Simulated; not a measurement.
Molecular dynamics of CH5O

Input:

```yaml
crystal:
  periodic: [false, false, false]
  atoms:
    - { symbol: H, position_ang: [-0.7497, -1.1735, 0.4244] }
    - { symbol: O, position_ang: [-0.0168, -0.7145, -0.5164] }
    - { symbol: C, position_ang: [0.4145, 0.557, -0.2903] }
    - { symbol: H, position_ang: [-1.3212, -1.423, 1.1771] }
    - { symbol: H, position_ang: [1.069, 0.6401, 0.5902] }
    - { symbol: H, position_ang: [-0.4078, 1.2841, -0.2136] }
    - { symbol: H, position_ang: [1.012, 0.8299, -1.1714] }
magnetization:
  spin_polarized: true
  initial_magnetization: 1
basis:
  gaussian: { orbitals: "6-31G" }
hamiltonian:
  xc: r2scan
md:
  timestep: 0.5
  n_steps: 150
  ensemble: nve
  temperature: 600.0
  initial_velocities: maxwell_boltzmann
  seed: 772719
```

Launched with:

```bash
$ dft run input.yaml --threads 1 --pin off --max-ram 2048MiB --backend cpu --events-out ev --progress --plain --runs-dir out
```

It starts from a rough guess of a transition structure, not a stationary point.

Output, in part (one step line in 2, the closing report, with atoms numbered from 0):

```
md step     0: t =     0.00 fs  T =   600.0 K  F+E_penalty+E_count = -3159.25946551 eV  E_kin = 0.387780 eV  conserved = -3158.87168551 eV  (61 SCF iters)
md step     2: t =     1.00 fs  T =   597.3 K  F+E_penalty+E_count = -3159.25723782 eV  E_kin = 0.386031 eV  conserved = -3158.87120645 eV  (34 SCF iters)
md step     4: t =     2.00 fs  T =   601.8 K  F+E_penalty+E_count = -3159.25997604 eV  E_kin = 0.388967 eV  conserved = -3158.87100949 eV  (34 SCF iters)
md step     6: t =     3.00 fs  T =   628.0 K  F+E_penalty+E_count = -3159.27833294 eV  E_kin = 0.405847 eV  conserved = -3158.87248630 eV  (33 SCF iters)
md step     8: t =     4.00 fs  T =   584.8 K  F+E_penalty+E_count = -3159.25013678 eV  E_kin = 0.377952 eV  conserved = -3158.87218495 eV  (34 SCF iters)
md step    10: t =     5.00 fs  T =   534.6 K  F+E_penalty+E_count = -3159.21468643 eV  E_kin = 0.345518 eV  conserved = -3158.86916860 eV  (34 SCF iters)
md step    12: t =     6.00 fs  T =   647.6 K  F+E_penalty+E_count = -3159.29121041 eV  E_kin = 0.418515 eV  conserved = -3158.87269574 eV  (35 SCF iters)
md step    14: t =     7.00 fs  T =   705.4 K  F+E_penalty+E_count = -3159.32913834 eV  E_kin = 0.455915 eV  conserved = -3158.87322334 eV  (35 SCF iters)
md step    16: t =     8.00 fs  T =   646.2 K  F+E_penalty+E_count = -3159.28851082 eV  E_kin = 0.417642 eV  conserved = -3158.87086834 eV  (33 SCF iters)
md step    18: t =     9.00 fs  T =   660.9 K  F+E_penalty+E_count = -3159.29694239 eV  E_kin = 0.427153 eV  conserved = -3158.86978969 eV  (32 SCF iters)
md step    20: t =    10.00 fs  T =   850.0 K  F+E_penalty+E_count = -3159.42029662 eV  E_kin = 0.549365 eV  conserved = -3158.87093179 eV  (33 SCF iters)
md step    22: t =    11.00 fs  T =  1098.5 K  F+E_penalty+E_count = -3159.58442666 eV  E_kin = 0.709949 eV  conserved = -3158.87447716 eV  (34 SCF iters)
md step    24: t =    12.00 fs  T =  1114.6 K  F+E_penalty+E_count = -3159.59561258 eV  E_kin = 0.720394 eV  conserved = -3158.87521887 eV  (35 SCF iters)
md step    26: t =    13.00 fs  T =   933.4 K  F+E_penalty+E_count = -3159.47102013 eV  E_kin = 0.603225 eV  conserved = -3158.86779520 eV  (35 SCF iters)
md step    28: t =    14.00 fs  T =  1023.9 K  F+E_penalty+E_count = -3159.53482248 eV  E_kin = 0.661764 eV  conserved = -3158.87305888 eV  (35 SCF iters)
md step    30: t =    15.00 fs  T =  1086.5 K  F+E_penalty+E_count = -3159.57694752 eV  E_kin = 0.702220 eV  conserved = -3158.87472735 eV  (35 SCF iters)
md step    32: t =    16.00 fs  T =   925.0 K  F+E_penalty+E_count = -3159.46917312 eV  E_kin = 0.597836 eV  conserved = -3158.87133710 eV  (38 SCF iters)
md step    34: t =    17.00 fs  T =   797.2 K  F+E_penalty+E_count = -3159.38490039 eV  E_kin = 0.515228 eV  conserved = -3158.86967223 eV  (45 SCF iters)
md step    36: t =    18.00 fs  T =   858.0 K  F+E_penalty+E_count = -3159.42536986 eV  E_kin = 0.554554 eV  conserved = -3158.87081617 eV  (37 SCF iters)
md step    38: t =    19.00 fs  T =   993.6 K  F+E_penalty+E_count = -3159.51653156 eV  E_kin = 0.642143 eV  conserved = -3158.87438813 eV  (35 SCF iters)
md step    40: t =    20.00 fs  T =   945.5 K  F+E_penalty+E_count = -3159.48333607 eV  E_kin = 0.611104 eV  conserved = -3158.87223234 eV  (35 SCF iters)
md step    42: t =    21.00 fs  T =   927.7 K  F+E_penalty+E_count = -3159.46795599 eV  E_kin = 0.599562 eV  conserved = -3158.86839405 eV  (35 SCF iters)
md step    44: t =    22.00 fs  T =  1141.0 K  F+E_penalty+E_count = -3159.61312447 eV  E_kin = 0.737457 eV  conserved = -3158.87566700 eV  (38 SCF iters)
md step    46: t =    23.00 fs  T =  1119.3 K  F+E_penalty+E_count = -3159.59681209 eV  E_kin = 0.723411 eV  conserved = -3158.87340116 eV  (49 SCF iters)
md step    48: t =    24.00 fs  T =   959.7 K  F+E_penalty+E_count = -3159.48997851 eV  E_kin = 0.620282 eV  conserved = -3158.86969675 eV  (62 SCF iters)
md step    50: t =    25.00 fs  T =   980.9 K  F+E_penalty+E_count = -3159.50347381 eV  E_kin = 0.633962 eV  conserved = -3158.86951165 eV  (60 SCF iters)
md step    52: t =    26.00 fs  T =  1203.5 K  F+E_penalty+E_count = -3159.65057143 eV  E_kin = 0.777852 eV  conserved = -3158.87271911 eV  (75 SCF iters)
md step    54: t =    27.00 fs  T =  1339.9 K  F+E_penalty+E_count = -3159.74192191 eV  E_kin = 0.865978 eV  conserved = -3158.87594367 eV  (72 SCF iters)
md step    56: t =    28.00 fs  T =  1194.1 K  F+E_penalty+E_count = -3159.64163251 eV  E_kin = 0.771737 eV  conserved = -3158.86989550 eV  (43 SCF iters)
md step    58: t =    29.00 fs  T =  1186.7 K  F+E_penalty+E_count = -3159.63768098 eV  E_kin = 0.766963 eV  conserved = -3158.87071796 eV  (40 SCF iters)
md step    60: t =    30.00 fs  T =  1284.2 K  F+E_penalty+E_count = -3159.70511834 eV  E_kin = 0.829947 eV  conserved = -3158.87517157 eV  (62 SCF iters)
md step    62: t =    31.00 fs  T =  1153.8 K  F+E_penalty+E_count = -3159.61752415 eV  E_kin = 0.745692 eV  conserved = -3158.87183216 eV  (87 SCF iters)
md step    64: t =    32.00 fs  T =  1012.8 K  F+E_penalty+E_count = -3159.52435448 eV  E_kin = 0.654546 eV  conserved = -3158.86980806 eV  (92 SCF iters)
md step    66: t =    33.00 fs  T =  1050.7 K  F+E_penalty+E_count = -3159.54968672 eV  E_kin = 0.679079 eV  conserved = -3158.87060813 eV  (95 SCF iters)
md step    68: t =    34.00 fs  T =  1189.2 K  F+E_penalty+E_count = -3159.64251437 eV  E_kin = 0.768598 eV  conserved = -3158.87391622 eV  (94 SCF iters)
md step    70: t =    35.00 fs  T =  1156.2 K  F+E_penalty+E_count = -3159.62177461 eV  E_kin = 0.747271 eV  conserved = -3158.87450340 eV  (61 SCF iters)
md step    72: t =    36.00 fs  T =   992.6 K  F+E_penalty+E_count = -3159.50890420 eV  E_kin = 0.641493 eV  conserved = -3158.86741157 eV  (41 SCF iters)
md step    74: t =    37.00 fs  T =  1130.2 K  F+E_penalty+E_count = -3159.60392126 eV  E_kin = 0.730464 eV  conserved = -3158.87345705 eV  (37 SCF iters)
md step    76: t =    38.00 fs  T =  1210.8 K  F+E_penalty+E_count = -3159.65762837 eV  E_kin = 0.782510 eV  conserved = -3158.87511843 eV  (34 SCF iters)
md step    78: t =    39.00 fs  T =  1037.6 K  F+E_penalty+E_count = -3159.54191683 eV  E_kin = 0.670572 eV  conserved = -3158.87134434 eV  (36 SCF iters)
md step    80: t =    40.00 fs  T =   902.2 K  F+E_penalty+E_count = -3159.45266752 eV  E_kin = 0.583115 eV  conserved = -3158.86955242 eV  (62 SCF iters)
md step    82: t =    41.00 fs  T =   974.1 K  F+E_penalty+E_count = -3159.50039571 eV  E_kin = 0.629588 eV  conserved = -3158.87080760 eV  (36 SCF iters)
md step    84: t =    42.00 fs  T =  1129.8 K  F+E_penalty+E_count = -3159.60475268 eV  E_kin = 0.730216 eV  conserved = -3158.87453642 eV  (34 SCF iters)
md step    86: t =    43.00 fs  T =  1094.1 K  F+E_penalty+E_count = -3159.57957766 eV  E_kin = 0.707099 eV  conserved = -3158.87247829 eV  (37 SCF iters)
md step    88: t =    44.00 fs  T =  1064.4 K  F+E_penalty+E_count = -3159.55669423 eV  E_kin = 0.687920 eV  conserved = -3158.86877403 eV  (35 SCF iters)
md step    90: t =    45.00 fs  T =  1234.5 K  F+E_penalty+E_count = -3159.67353734 eV  E_kin = 0.797826 eV  conserved = -3158.87571135 eV  (49 SCF iters)
md step    92: t =    46.00 fs  T =  1170.6 K  F+E_penalty+E_count = -3159.62966936 eV  E_kin = 0.756573 eV  conserved = -3158.87309639 eV  (49 SCF iters)
md step    94: t =    47.00 fs  T =  1000.7 K  F+E_penalty+E_count = -3159.51654940 eV  E_kin = 0.646776 eV  conserved = -3158.86977302 eV  (41 SCF iters)
md step    96: t =    48.00 fs  T =  1012.2 K  F+E_penalty+E_count = -3159.52436983 eV  E_kin = 0.654181 eV  conserved = -3158.87018933 eV  (52 SCF iters)
md step    98: t =    49.00 fs  T =  1174.8 K  F+E_penalty+E_count = -3159.63256790 eV  E_kin = 0.759268 eV  conserved = -3158.87330021 eV  (52 SCF iters)
md step   100: t =    50.00 fs  T =  1204.7 K  F+E_penalty+E_count = -3159.65448410 eV  E_kin = 0.778589 eV  conserved = -3158.87589541 eV  (108 SCF iters)
md step   102: t =    51.00 fs  T =   965.6 K  F+E_penalty+E_count = -3159.49286815 eV  E_kin = 0.624051 eV  conserved = -3158.86881674 eV  (148 SCF iters)
md step   104: t =    52.00 fs  T =   952.9 K  F+E_penalty+E_count = -3159.48691690 eV  E_kin = 0.615883 eV  conserved = -3158.87103388 eV  (89 SCF iters)
md step   106: t =    53.00 fs  T =  1071.0 K  F+E_penalty+E_count = -3159.56748191 eV  E_kin = 0.692194 eV  conserved = -3158.87528746 eV  (92 SCF iters)
md step   108: t =    54.00 fs  T =   976.2 K  F+E_penalty+E_count = -3159.50283783 eV  E_kin = 0.630888 eV  conserved = -3158.87194953 eV  (53 SCF iters)
md step   110: t =    55.00 fs  T =   886.2 K  F+E_penalty+E_count = -3159.44288976 eV  E_kin = 0.572757 eV  conserved = -3158.87013243 eV  (54 SCF iters)
md step   112: t =    56.00 fs  T =   975.4 K  F+E_penalty+E_count = -3159.50138071 eV  E_kin = 0.630386 eV  conserved = -3158.87099425 eV  (53 SCF iters)
md step   114: t =    57.00 fs  T =  1160.5 K  F+E_penalty+E_count = -3159.62426095 eV  E_kin = 0.750056 eV  conserved = -3158.87420500 eV  (39 SCF iters)
md step   116: t =    58.00 fs  T =  1178.9 K  F+E_penalty+E_count = -3159.63634030 eV  E_kin = 0.761902 eV  conserved = -3158.87443872 eV  (45 SCF iters)
md step   118: t =    59.00 fs  T =  1091.9 K  F+E_penalty+E_count = -3159.57394213 eV  E_kin = 0.705720 eV  conserved = -3158.86822222 eV  (38 SCF iters)
md step   120: t =    60.00 fs  T =  1254.8 K  F+E_penalty+E_count = -3159.68596699 eV  E_kin = 0.810983 eV  conserved = -3158.87498367 eV  (38 SCF iters)
md step   122: t =    61.00 fs  T =  1262.0 K  F+E_penalty+E_count = -3159.69062277 eV  E_kin = 0.815635 eV  conserved = -3158.87498826 eV  (34 SCF iters)
md step   124: t =    62.00 fs  T =  1034.6 K  F+E_penalty+E_count = -3159.53963911 eV  E_kin = 0.668674 eV  conserved = -3158.87096549 eV  (35 SCF iters)
md step   126: t =    63.00 fs  T =   899.5 K  F+E_penalty+E_count = -3159.45105249 eV  E_kin = 0.581375 eV  conserved = -3158.86967733 eV  (35 SCF iters)
md step   128: t =    64.00 fs  T =   982.8 K  F+E_penalty+E_count = -3159.50678877 eV  E_kin = 0.635190 eV  conserved = -3158.87159827 eV  (34 SCF iters)
md step   130: t =    65.00 fs  T =  1103.0 K  F+E_penalty+E_count = -3159.58825427 eV  E_kin = 0.712841 eV  conserved = -3158.87541329 eV  (33 SCF iters)
md step   132: t =    66.00 fs  T =   993.0 K  F+E_penalty+E_count = -3159.51368049 eV  E_kin = 0.641760 eV  conserved = -3158.87192043 eV  (33 SCF iters)
md step   134: t =    67.00 fs  T =   940.7 K  F+E_penalty+E_count = -3159.47730366 eV  E_kin = 0.607985 eV  conserved = -3158.86931898 eV  (37 SCF iters)
md step   136: t =    68.00 fs  T =  1092.4 K  F+E_penalty+E_count = -3159.58156766 eV  E_kin = 0.706035 eV  conserved = -3158.87553305 eV  (34 SCF iters)
md step   138: t =    69.00 fs  T =  1041.6 K  F+E_penalty+E_count = -3159.54589175 eV  E_kin = 0.673185 eV  conserved = -3158.87270665 eV  (37 SCF iters)
md step   140: t =    70.00 fs  T =   935.8 K  F+E_penalty+E_count = -3159.47496893 eV  E_kin = 0.604789 eV  conserved = -3158.87017953 eV  (38 SCF iters)
md step   142: t =    71.00 fs  T =  1002.4 K  F+E_penalty+E_count = -3159.51855663 eV  E_kin = 0.647869 eV  conserved = -3158.87068764 eV  (37 SCF iters)
md step   144: t =    72.00 fs  T =  1195.9 K  F+E_penalty+E_count = -3159.64668549 eV  E_kin = 0.772933 eV  conserved = -3158.87375224 eV  (39 SCF iters)
md step   146: t =    73.00 fs  T =  1243.3 K  F+E_penalty+E_count = -3159.67940899 eV  E_kin = 0.803522 eV  conserved = -3158.87588681 eV  (38 SCF iters)
md step   148: t =    74.00 fs  T =  1056.5 K  F+E_penalty+E_count = -3159.55169198 eV  E_kin = 0.682843 eV  conserved = -3158.86884905 eV  (51 SCF iters)
md step   150: t =    75.00 fs  T =  1097.8 K  F+E_penalty+E_count = -3159.58166256 eV  E_kin = 0.709514 eV  conserved = -3158.87214889 eV  (95 SCF iters)
Total energy: -3159.58167071 eV, -116.1124847574 hartree
Atom 0 at    -3.470408    -2.559130     2.928938 Å, force     0.666280     0.237245    -2.420177 eV/Å
Atom 1 at     0.265475    -0.634842    -0.809825 Å, force     0.040063    -0.503333    -0.681328 eV/Å
Atom 2 at     0.459027     0.637030    -0.320005 Å, force     1.156277     1.399430    -0.240064 eV/Å
Atom 3 at    -3.651126    -2.623718     3.586116 Å, force    -0.666019    -0.237238     2.419968 eV/Å
Atom 4 at     0.838519     0.592380     0.717359 Å, force    -0.284215     0.467836    -0.064503 eV/Å
Atom 5 at    -0.400133     1.307582    -0.495901 Å, force    -0.187407    -0.148296     0.453497 eV/Å
Atom 6 at     1.274598     1.222542    -0.918605 Å, force    -0.724979    -1.215645     0.532607 eV/Å
Dipole moment:     0.108648     0.470253     0.123996 e Å
```

The run went to its last step. The conserved energy stayed within 0.67 meV per atom of its start (net change -0.066 meV per atom), so the integration is sound. The system heated up, since it started high on the potential surface and ran downhill. A run of 0.075 ps of so small a system gives no equilibrium averages. Limits of this set-up: no polarisation functions.

The step under study would form H1–H4 and break H1–O2. These pairs go: H1–H4 0.98 → 0.68 Å, H1–O2 1.28 → 5.62 Å. In the last frame they stand as after the step (other bonds may differ from the relaxed reactants and products). It ends as CH3O + H2. Pairs count as bonded within 1.25 times the sum of covalent radii (0.12 Å more for H–H).

Last frame:

```xyz
7
Properties=species:S:1:pos:R:3
H -3.470 -2.559 2.929
O 0.266 -0.635 -0.810
C 0.459 0.637 -0.320
H -3.651 -2.624 3.586
H 0.839 0.592 0.717
H -0.400 1.308 -0.496
H 1.275 1.222 -0.919
```

Time of the run: 5.5 min on 1 thread of Arm Neoverse V1, with other jobs on the host, peak memory 0.12 GiB.
